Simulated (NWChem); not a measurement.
# One shape, several levels: triplet C3H6

Wanted: a comparison of 4 runs (UHF/STO-3G, UHF/3-21G, UB3LYP/6-31G*) of triplet C3H6. 

Program for the calculation: NWChem 7.3.0.

**1. The molecule**

C3H6: 9 atoms, total charge 0, spin state triplet. SMILES of the parent species: `C=CC`. The shape is that of a PBE0-D4/def2-TZVP optimisation. That shape belongs to the parent species and isn't relaxed for this state.

Bond lengths: C1–C2 1.325 Å, C2–C3 1.490 Å, C1–H4 1.086 Å, C1–H5 1.084 Å, C2–H6 1.088 Å, C3–H7 1.095 Å, C3–H8 1.095 Å, C3–H9 1.092 Å. Some angles: C1–C2–C3 125.1°, C1–C2–H6 118.7°, C3–C2–H6 116.2°, C2–C1–H4 121.4°, C2–C1–H5 121.6°, C2–C3–H7 111.0°, C2–C3–H8 111.0°, C2–C3–H9 111.5°, H4–C1–H5 117.0°, H7–C3–H8 106.6°.

**2. A single-point energy at UHF/STO-3G (run 1)**

c3h6.xyz reads:

```xyz
9
C3H6
C     -1.129400     0.554100    -0.580200
C      0.157600     0.266300    -0.447400
C      0.744900    -0.543600     0.656400
H     -1.864800     0.202700     0.137400
H     -1.495500     1.149800    -1.408200
H      0.857000     0.641500    -1.192300
H      1.261600    -1.425300     0.264300
H      1.490400     0.033400     1.212800
H     -0.021900    -0.879100     1.357300
```

run.py reads:

```python
from ase.io import read
from ase.calculators.nwchem import NWChem

mol = read('c3h6.xyz')

calc = NWChem(
    label='c3h6',
    theory='scf',
    memory='2200 mb',
    basis='STO-3G',
    basispar='spherical bse',
    scf={'nopen': '2', 'uhf': None, 'thresh': '1e-08', 'maxiter': '80'},
    task='energy',
)
mol.calc = calc

print(f"energy = {mol.get_potential_energy():.6f} eV")
```

On the command line:

```bash
$ export ASE_NWCHEM_COMMAND="nwchem PREFIX.nwi > PREFIX.nwo"
$ python run.py
```

What it wrote:

```text
energy = -3143.614036 eV
```

The calculator wrote c3h6.nwi:

```
title "c3h6"

permanent_dir c3h6

scratch_dir c3h6

start c3h6

geometry units angstrom nocenter noautosym noautoz
  C  -1.1294000000000000e+00 5.5410000000000004e-01 -5.8020000000000005e-01
  C  1.5759999999999999e-01 2.6629999999999998e-01 -4.4740000000000002e-01
  C  7.4490000000000001e-01 -5.4359999999999997e-01 6.5639999999999998e-01
  H  -1.8648000000000000e+00 2.0269999999999999e-01 1.3739999999999999e-01
  H  -1.4955000000000001e+00 1.1497999999999999e+00 -1.4081999999999999e+00
  H  8.5699999999999998e-01 6.4149999999999996e-01 -1.1922999999999999e+00
  H  1.2616000000000001e+00 -1.4253000000000000e+00 2.6429999999999998e-01
  H  1.4903999999999999e+00 3.3399999999999999e-02 1.2128000000000001e+00
  H  -2.1899999999999999e-02 -8.7909999999999999e-01 1.3573000000000000e+00
end

memory 2200 mb

basis spherical bse noprint
   * library STO-3G
end

scf
  nopen 2
  uhf
  thresh 1e-08
  maxiter 80
end

task scf energy
```

c3h6.nwo, shortened:

```text
[...]
      One electron energy =   -295.996111802290
[... 1 line left out ...]
 Nuclear repulsion energy =     70.998126003957
[... 33 lines left out ...]
          Final beta eigenvalues
[... 186 lines left out ...]
                     UHF Final Beta Molecular Orbital Analysis
[...]
```

It took 1.4 s on 1 thread of AMD EPYC 9R45 (Zen 5), shared host; peak memory 0.098 GiB.

**3. The energy at UHF/3-21G (run 2)**

run.nw reads:

```
start run
memory stack 880 mb heap 220 mb global 1100 mb

geometry units angstroms noautosym nocenter noautoz
 C       -1.129400       0.554100      -0.580200
 C        0.157600       0.266300      -0.447400
 C        0.744900      -0.543600       0.656400
 H       -1.864800       0.202700       0.137400
 H       -1.495500       1.149800      -1.408200
 H        0.857000       0.641500      -1.192300
 H        1.261600      -1.425300       0.264300
 H        1.490400       0.033400       1.212800
 H       -0.021900      -0.879100       1.357300
end

basis spherical bse
 * library 3-21G
end

scf
 triplet
 uhf
 thresh 1e-08
 maxiter 80
end

task scf energy
```

On the command line:

```bash
$ nwchem run.nw > run.out
```

What it wrote:

```text
[...]
  functions       =    39
[...]
  wavefunction    = UHF
[...]
         Total SCF energy =   -116.290308055065
      One electron energy =   -295.900042222563
      Two electron energy =    108.611608163541
 Nuclear repulsion energy =     70.998126003957
                       Sz =      1.0000
                 Sz(Sz+1) =      2.0000
                      S^2 =      2.0213
[...]
```

Wall time 1.1 s (1 thread of AMD EPYC 9R45 (Zen 5), shared host); peak memory 0.099 GiB.

Run 3 isn't shown in full; the table further down has it.

**4. The energy at UB3LYP/6-31G(d) (Cartesian functions) (run 4)**

m1.nw reads:

```
start m1
title "C3H6"
memory 2200 mb

geometry units angstrom noautosym nocenter noautoz
  C     -1.129400     0.554100    -0.580200
  C      0.157600     0.266300    -0.447400
  C      0.744900    -0.543600     0.656400
  H     -1.864800     0.202700     0.137400
  H     -1.495500     1.149800    -1.408200
  H      0.857000     0.641500    -1.192300
  H      1.261600    -1.425300     0.264300
  H      1.490400     0.033400     1.212800
  H     -0.021900    -0.879100     1.357300
end

basis cartesian
  * library 6-31G*
end

dft
  xc b3lyp
  mult 3
  grid xfine
  convergence energy 1e-08
  maxiter 100
  mulliken
  print medium
end

task dft energy
```

On the command line:

```bash
$ nwchem m1.nw > m1.out
```

What it wrote:

```text
[...]
          Wavefunction type:  spin polarized.
          No. of atoms     :     9
          No. of electrons :    24
[...]
          Charge           :     0
          Spin multiplicity:     3
[...]
          AO basis - number of functions:    57
[...]
              XC Information
              --------------
                         B3LYP Method XC Potential
                     Hartree-Fock (Exact) Exchange  0.200
                        Slater Exchange Functional  0.800 local
                    Becke 1988 Exchange Functional  0.720 non-local
              Lee-Yang-Parr Correlation Functional  0.810
                  VWN I RPA Correlation Functional  0.190 local
[...]
 d= 0,ls=0.0,diis     1   -117.7011285682 -1.89D+02  4.56D-03  8.37D-02     2.0
[...]
 d= 0,ls=0.0,diis    10   -117.7398239190 -1.40D-09  4.64D-07  5.62D-10    19.1
[...]
         Total DFT energy =     -117.739823919030
      One electron energy =     -297.210059310825
           Coulomb energy =      127.033461059229
    Exchange-Corr. energy =      -18.561351671391
 Nuclear repulsion energy =       70.998126003957
[...]
      Total Density - Mulliken Population Analysis
     ---------------------------------------------
    Atom       Charge   Shell Charges
 -----------   ------   -------------------------------------------------------
    1 C    6     6.32   1.99  0.70  2.08  0.59  0.95  0.02
    2 C    6     6.07   1.99  0.70  2.09  0.50  0.78  0.01
    3 C    6     6.48   1.99  0.68  2.13  0.63  1.01  0.03
    4 H    1     0.86   0.53  0.33
    5 H    1     0.86   0.53  0.33
    6 H    1     0.88   0.53  0.35
    7 H    1     0.84   0.52  0.32
    8 H    1     0.84   0.52  0.32
    9 H    1     0.85   0.53  0.32
[...]
      <S2> =      2.0066 (Exact =     2.0000)
[...]
```

Run time: 20 s. Hardware: 1 thread of AMD EPYC 9R45 (Zen 5), shared host; peak memory 0.14 GiB.

**5. All runs side by side**

| run | level | iteration cap | module | energy (Eh) | dipole moment (D) | HOMO energy (eV) | ⟨S²⟩ | wall time |
| --- | --- | --- | --- | --- | --- | --- | --- | --- |
| 1 | UHF/STO-3G | 80 | scf | -115.525686 | 0.06 | -4.91 | 2.022 | 1.4 s |
| 2 | UHF/3-21G | 80 | scf | -116.290308 | 0.13 | -6.12 | 2.021 | 1.1 s |
| 3 | UB3LYP/6-31G* (spherical functions) | 100 | dft | -117.737491 | 0.27 | -2.30 | 2.007 | 18 s |
| 4 | UB3LYP/6-31G* (Cartesian functions) | 100 | dft | -117.739824 | 0.26 | -2.30 | 2.007 | 20 s |

**6. Outcome**

| quantity | value |
| --- | --- |
| run 4: total energy | -117.73982 Eh |
| run 4: dipole moment | 0.26 D |
| run 4: HOMO energy (highest over α and β) | -2.30 eV |
| run 4: ⟨S²⟩ | 2.007 |

The dipole moment (its size) runs from 0.06 D (UHF/STO-3G) to 0.27 D (UB3LYP/6-31G*). The two ends differ in method and basis. In run 1 the basis is minimal, so the values are rough. All runs together took 41 s, the longest 20 s.
